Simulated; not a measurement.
Nudged elastic band run: F₂H₂Si

Input:

```yaml
crystal:
  periodic: [false, false, false]
  atoms:
    - { symbol: Si, position_ang: [0.210261, 0.021534, 0.201472] }
    - { symbol: H, position_ang: [0.18572, -0.042616, 1.680722] }
    - { symbol: F, position_ang: [1.745562, 0.00193, -0.288306] }
    - { symbol: H, position_ang: [-0.454238, 1.212557, -0.375399] }
    - { symbol: F, position_ang: [-0.505403, -1.299407, -0.382089] }
basis:
  gaussian: { orbitals: def2-SVP }
hamiltonian:
  xc: pbe0
  dispersion: d4
neb:
  order_check: false
  images: 9
  f_tol: 0.05
  max_iterations: 60
  final_atoms:
    - { symbol: Si, position_ang: [-0.78695746, 0.20458615, 0.1793845] }
    - { symbol: H, position_ang: [1.48569139, -0.31374046, 1.51805697] }
    - { symbol: F, position_ang: [1.42189615, 0.12532343, 0.70187741] }
    - { symbol: H, position_ang: [-0.32638301, 1.11711336, -0.97113716] }
    - { symbol: F, position_ang: [-0.61234508, -1.23928447, -0.59178172] }
  initial_path:
    images:
      - { positions_ang: [[0.210261, 0.021534, 0.201472], [0.18572, -0.042616, 1.680722], [1.745562, 0.00193, -0.288306], [-0.454238, 1.212557, -0.375399], [-0.505403, -1.299407, -0.382089]] }
      - { positions_ang: [[0.1682217, 0.01732671, 0.16117226], [0.32560339, -0.03457027, 1.62543296], [1.74306139, 0.00111742, -0.14097005], [-0.50061395, 1.20871439, -0.39728374], [-0.55437053, -1.29859025, -0.41195143]] }
      - { positions_ang: [[0.1261824, 0.01311943, 0.12087251], [0.46548678, -0.02652455, 1.57014393], [1.74056078, 0.00030485, 0.00636589], [-0.5469899, 1.20487178, -0.41916848], [-0.60333806, -1.29777351, -0.44181385]] }
      - { positions_ang: [[0.0841431, 0.00891214, 0.08057277], [0.60537016, -0.01847882, 1.51485489], [1.73806017, -0.00050773, 0.15370184], [-0.59336585, 1.20102917, -0.44105322], [-0.65230559, -1.29695676, -0.47167628]] }
      - { positions_ang: [[0.0421038, 0.00470486, 0.04027303], [0.74525355, -0.0104331, 1.45956586], [1.73555955, -0.0013203, 0.30103779], [-0.63974179, 1.19718655, -0.46293796], [-0.70127312, -1.29614001, -0.50153871]] }
      - { positions_ang: [[6.45e-05, 0.00049757, -2.672e-05], [0.88513694, -0.00238737, 1.40427682], [1.73305894, -0.00213288, 0.44837373], [-0.68611774, 1.19334394, -0.4848227], [-0.75024064, -1.29532327, -0.53140113]] }
      - { positions_ang: [[-0.15733989, 0.04131529, 0.03585553], [1.00524783, -0.06465799, 1.42703285], [1.67082638, 0.02335839, 0.49907447], [-0.61417079, 1.17809783, -0.58208559], [-0.72266153, -1.28411551, -0.54347725]] }
      - { positions_ang: [[-0.31474428, 0.082133, 0.07173777], [1.12535872, -0.12692861, 1.44978888], [1.60859383, 0.04884965, 0.5497752], [-0.54222385, 1.16285171, -0.67934849], [-0.69508242, -1.27290775, -0.55555336]] }
      - { positions_ang: [[-0.47214867, 0.12295072, 0.10762001], [1.24546961, -0.18919922, 1.47254491], [1.54636127, 0.07434091, 0.60047594], [-0.4702769, 1.14760559, -0.77661138], [-0.6675033, -1.26169999, -0.56762948]] }
      - { positions_ang: [[-0.62955307, 0.16376843, 0.14350225], [1.3655805, -0.25146984, 1.49530094], [1.48412871, 0.09983217, 0.65117667], [-0.39832995, 1.13235948, -0.87387427], [-0.63992419, -1.25049223, -0.5797056]] }
      - { positions_ang: [[-0.78695746, 0.20458615, 0.1793845], [1.48569139, -0.31374046, 1.51805697], [1.42189615, 0.12532343, 0.70187741], [-0.32638301, 1.11711336, -0.97113716], [-0.61234508, -1.23928447, -0.59178172]] }
```

Run as:

```bash
$ dft run input.yaml --threads 1 --pin off --max-ram 2048MiB --backend cpu --events-out ev --progress --plain --runs-dir out
```

Output, in part (warnings, iteration lines, the closing report on the highest movable image, with atoms numbered from 0):

```
NEB end point (image 0): max|allowed force component| = 6.956e-3 eV/Å (the criterion of neb.relax_end_points is 1.000e-2)
NEB end point (image 10): max|allowed force component| = 3.215e-2 eV/Å (the criterion of neb.relax_end_points is 1.000e-2)
NEB iter   1: max|band force component| = 7.176e0 eV/Å  barrier→ = 4.8896 eV  barrier← = 1.6690 eV  Δτ_max = 0.1899 Å  (250 SCF iters)
NEB iter   2: max|band force component| = 2.619e0 eV/Å  barrier→ = 3.7351 eV  barrier← = 0.5144 eV  Δτ_max = 0.1919 Å  (253 SCF iters)
NEB iter   3: max|band force component| = 1.648e0 eV/Å  barrier→ = 3.7682 eV  barrier← = 0.5476 eV  Δτ_max = 0.1468 Å  (248 SCF iters)
NEB iter   4: max|band force component| = 3.817e0 eV/Å  barrier→ = 3.6527 eV  barrier← = 0.4320 eV  Δτ_max = 0.0709 Å  (237 SCF iters)
NEB iter   5: max|band force component| = 8.689e-1 eV/Å  barrier→ = 3.6374 eV  barrier← = 0.4168 eV  Δτ_max = 0.0569 Å  (232 SCF iters)
NEB iter   6: max|band force component| = 7.672e-1 eV/Å  barrier→ = 3.6275 eV  barrier← = 0.4069 eV  CI = image 6  Δτ_max = 0.0971 Å  (226 SCF iters)
NEB iter   7: max|band force component| = 3.961e-1 eV/Å  barrier→ = 3.6871 eV  barrier← = 0.4665 eV  CI = image 6  Δτ_max = 0.0387 Å  (234 SCF iters)
NEB iter   8: max|band force component| = 8.615e-2 eV/Å  barrier→ = 3.6829 eV  barrier← = 0.4622 eV  CI = image 6  Δτ_max = 0.0108 Å  (222 SCF iters)
NEB iter   9: max|band force component| = 2.149e-2 eV/Å  barrier→ = 3.6824 eV  barrier← = 0.4617 eV  CI = image 6  Δτ_max = 0.0000 Å  (418 SCF iters)
Total energy: -13327.83731455 eV, -489.7889873770 hartree
Atom 0 at    -0.305937     0.031944     0.315698 Å, force     0.010029     0.006735    -0.010313 eV/Å
Atom 1 at     0.983898    -0.056501     1.364823 Å, force     0.001819     0.003209    -0.001225 eV/Å
Atom 2 at     1.630943     0.019991     0.411092 Å, force    -0.003136    -0.001064     0.006360 eV/Å
Atom 3 at    -0.525933     1.170826    -0.646575 Å, force    -0.002626     0.001641     0.007422 eV/Å
Atom 4 at    -0.601069    -1.272262    -0.608638 Å, force    -0.006086    -0.010522    -0.002244 eV/Å
Dipole moment:    -0.081003     0.220527     0.210541 e Å
```

The run converged. A vibrational analysis at the climbing image gives one clearly imaginary mode, 1209i cm⁻¹: a first-order saddle point. The orbitals stay closed-shell, which can raise the energy where a bond breaks towards radicals; this wasn't checked here.

Final band (atoms are numbered from 1 in the order of the input):

```
image  path coordinate (Å)  energy (eV)  Si1–H2 (Å)  Si1–F3 (Å)  H2–F3 (Å)
    0                 0.00         0.00        1.48        1.61       2.51
    1                 0.22         0.11        1.48        1.61       2.33
    2                 0.45         0.48        1.48        1.61       2.10
    3                 0.67         1.19        1.48        1.64       1.86
    4                 0.90         2.23        1.50        1.71       1.61
    5                 1.12         3.26        1.56        1.82       1.38
    6                 1.35         3.68        1.66        1.94       1.16
    7                 1.61         3.43        1.93        2.12       0.98
    8                 1.88         3.28        2.26        2.22       0.94
    9                 2.14         3.23        2.57        2.26       0.93
   10                 2.40         3.22        2.69        2.27       0.93
```

Run time: 87 s on 1 thread of Arm Neoverse V2, with other jobs on the host, peak memory 0.1 GiB.
